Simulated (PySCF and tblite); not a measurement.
C4H8O, numbered as in [CH2:1]=[CH:2][O:3][CH2:4][CH3:5].

Conformers came from 90 starts (ETKDG and KDG, MMFF94s, GFN2-xTB); geometries are PBE0-D3(BJ)/def2-SVP. Energies: r2SCAN-D3(BJ)/def2-TZVP (IEF-PCM, chloroform), with GFN2-xTB thermal terms (modes under about 100 cm⁻¹ blended into free rotors). Symmetry numbers and mirror images are counted. Conformers within 3 kcal/mol (GFN2-xTB free energy) were kept, 4 at most. GIAO shieldings: PBE0/pcSseg-1 (IEF-PCM, chloroform). Shifts are against TMS (¹H), TMS (¹³C) at the same level. (PySCF 2.14, tblite 0.8.)

Torsions listed: C1–C2–O3–C4, C2–O3–C4–C5. Of a mirror pair one member is shown.

```csv
conformer,shape,weight %,dipole D
1,"0°, 180°",81.7,1.21
2,"-176°, -178°",10.0,2.17
3,"-168°, 80°",8.3,2.27
```

How do the computed shifts compare with measured ones?


| nucleus | signal | leading conformer | average | measured | medium |
| --- | --- | --- | --- | --- | --- |
| ¹H | H4 | 3.49 | 3.53 | 3.66 | not stated per compound (mostly CDCl3 or CCl4) |
| ¹H | H5 | 1.37 | 1.34 | 1.21 | not stated per compound (mostly CDCl3 or CCl4) |

Measured values: Pretsch, Buehlmann, Badertscher, Structure Determination of Organic Compounds, 4th ed. (2009). Mean difference for ¹H: 0.00 ppm, scatter 0.13 ppm. The computed shifts are unscaled and lack vibrational corrections.

Run time: the run behind this (13 atoms in its input) took 2 min of wall time on one thread of Intel Xeon Platinum 8175M. The host was shared with other jobs.
